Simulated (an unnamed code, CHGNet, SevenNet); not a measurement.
1T (CdI2-type) HfTe₂: properties by level of theory

| level (code) | lattice parameter a (Å) | lattice parameter c (Å) | formation enthalpy (eV/atom) |
|---|---|---|---|
| CHGNet 0.3.0 | 3.960 | 8.952 | -1.090 |
| SevenNet-l3i5 | 4.001 | 6.935 | -0.827 |
| PBE-D3(BJ) (unnamed code) | 3.888 | 6.568 | -0.815 |
| rVV10 (unnamed code) | 4.012 | 6.745 | -0.760 |

Caveats: the cell has another shape than the first-principles one, perhaps another minimum in the same group (CHGNet 0.3.0); the cell moved over 20 % in volume from its start (CHGNet 0.3.0); the energies of CHGNet 0.3.0 can hold anion corrections fitted to measured formation enthalpies (CHGNet 0.3.0); the relaxation could not lower the start's symmetry, so the cell can be a saddle point above a distorted one (CHGNet 0.3.0, SevenNet-l3i5, PBE-D3(BJ), rVV10). The unnamed code's density-functional and Hartree–Fock values are scalar-relativistic unless marked +SOC, with PAW data made under PBE.

The computed numbers hold no vibrational or temperature effects.

The unnamed code is a program for electronic structure.
